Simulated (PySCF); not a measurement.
Donors bound to Zr(F)4. Gas-phase values, no solvent. One relaxed conformer stands for each flexible species; it need not be the lowest. Strings in code marks are SMILES.

Computed with PBE-D3(BJ)/def2-TZVP // BP86-D3(BJ)/def2-SVP run with PySCF 2.14.0. All candidates: neutral, multiplicity 1. 

```yaml
LUMO: -0.41 eV
HOMO–LUMO gap: 7.60 eV
dipole_moment: 3.96 D
```

Problem. Identify which member has these values.
(A) [Zr(F)4]
(B) `CC#N`
(C) [Zr(F)4(CH3CN)]
(D) `O`

Solution. B, `CC#N`. The others give [Zr(F)4]: -2.36 eV, 7.77 eV, 0.02 D; [Zr(F)4(CH3CN)]: -2.21 eV, 6.57 eV, 8.64 D; `O`: -0.13 eV, 6.82 eV, 2.07 D
